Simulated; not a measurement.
`CC(C)S` + `C1=NCO1` → `CC1=NCO1` + `CCS` at 500 K and 1 bar (formal exchange of groups at a C–C bond).

Program: an electronic-structure code. Geometries: PBE0-D4/def2-TZVP. ΔE: electronic, gas phase. CBS: MP2 limit from def2 TZ/QZ plus the TZ coupled-cluster correction, frozen cores. One conformer a species, not always the lowest.

```tsv
species	CCSD(T)/CBS energy (Eh)	H − E (kJ/mol)	S (J/(mol·K))
`CC(C)S`	-516.75483	311.9	371.3
`C1=NCO1`	-207.71182	161.4	293.1
`CC1=NCO1`	-246.98712	244.7	343.3
`CCS`	-477.49091	229.0	328.4
```

H − E and S are ideal-gas, rigid-rotor, harmonic terms from PBE0-D4/def2-TZVP, for one conformer and one mirror image of each species. 1 Eh = 2625.50 kJ/mol, R = 8.31446 J/(mol·K).

By hand: ΔE, ΔH, ΔS and ΔG.

ΔE = (-246.98712) + (-477.49091) − (-516.75483) − (-207.71182) = -0.01138 Eh = -29.9 kJ/mol. Δ(H − E) = 244.7 + 229.0 − 311.9 − 161.4 = 0.4, so ΔH = -29.5 kJ/mol. ΔS = 343.3 + 328.4 − 371.3 − 293.1 = 7.3 J/(mol·K). ΔG = -29.5 − 500 × (7.3)/1000 = -33.1 kJ/mol.

By hand: the equilibrium constant, and the temperature at which ΔG would vanish if ΔH and ΔS stayed fixed.

log₁₀ K = −ΔG/(RT ln 10) = 3.5. ΔH and −TΔS have one sign here, so there is no such temperature.

The number of gas molecules stays the same, so ΔS is small and ΔH decides. A doubt of 5 kJ/mol in ΔE shifts log₁₀ K by 0.5 here. Other conformers and mirror images would add mixing entropy, several J/(mol·K) or more a flexible species. These are equilibria of isolated gas molecules and say nothing of rates. Largest T1 diagnostic: 0.015 (customary marks: 0.02 for closed shells, 0.045 for open ones).

ΔS is within the doubt of such terms, so its sign, and with it that verdict, could turn.

Wall-clock times of runs on species here (7 to 12 atoms): PBE0-D4/def2-TZVP relaxation (4 runs), 10 to 22 s each; PBE0-D4/def2-TZVP vibrational analysis (4 runs), 50 s to 2.7 min each. They ran on 2 to 4 threads of various Arm Neoverse and Intel Xeon processors (where recorded). Some hosts were shared with other jobs. The program was a development build.
